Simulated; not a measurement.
The input, for the program:

```yaml
crystal:
  periodic: [false, false, false]
  atoms:
    - {symbol: N, position_ang: [0.000000, -0.402222, 1.503030]}
    - {symbol: O, position_ang: [0.000000, 0.563274, 0.584427]}
    - {symbol: S, position_ang: [0.000000, -0.105356, -0.948167]}
basis:
  gaussian: {orbitals: cc-pVDZ}
magnetization: {spin_polarized: true, initial_magnetization: 1}
hamiltonian: {xc: hf}
accuracy: high
output: {orbitals: {seedname: orbitals}}
```

```sh
$ dft run in.yaml --threads 1 --pin off --events-out ev --progress --plain --max-ram 2393MiB
```

Log:

```
960 factors; integrals over basis functions are off by at most 3.0e-9 eV
mean field evaluation 1: about -14327.2873 eV, gradient 2.0e1 eV
mean field evaluation 2: about -14327.3780 eV, gradient 2.0e1 eV
mean field evaluation 4: about -14329.6548 eV, gradient 4.9e0 eV
mean field evaluation 8: about -14329.9534 eV, gradient 1.6e0 eV
mean field evaluation 16: about -14332.5356 eV, gradient 1.3e-1 eV
mean field evaluation 32: about -14332.5349 eV, gradient 2.1e-1 eV
mean field evaluation 64: about -14332.1254 eV, gradient 2.1e-1 eV
mean field evaluation 96: about -14327.8429 eV, gradient 1.6e1 eV
mean field evaluation 128: about -14332.4662 eV, gradient 1.3e0 eV
mean field evaluation 160: about -14332.1205 eV, gradient 2.0e-4 eV
mean field evaluation 192: about -14329.9240 eV, gradient 2.9e-3 eV
mean field evaluation 224: about -14332.4991 eV, gradient 1.8e0 eV
mean field evaluation 256: about -14331.7071 eV, gradient 4.3e-1 eV
mean field evaluation 288: about -14331.3414 eV, gradient 5.4e-1 eV
mean field -14332.53573715 eV, -526.7109733986 hartree, gradient 7.0e-8 eV, S^2 1.744211; 11 other end points of the search recorded, 0 dependent functions left out
reference -14332.53573715 eV, -526.7109733986 hartree; 16, 15 occupied and 30, 31 virtual orbitals, 960 factors
Total energy: -14332.53573715 eV, -526.7109733986 hartree
```

Ran on 1 thread of AMD EPYC 7B13, shared host: 4 s wall, 0.16 GiB peak host memory.
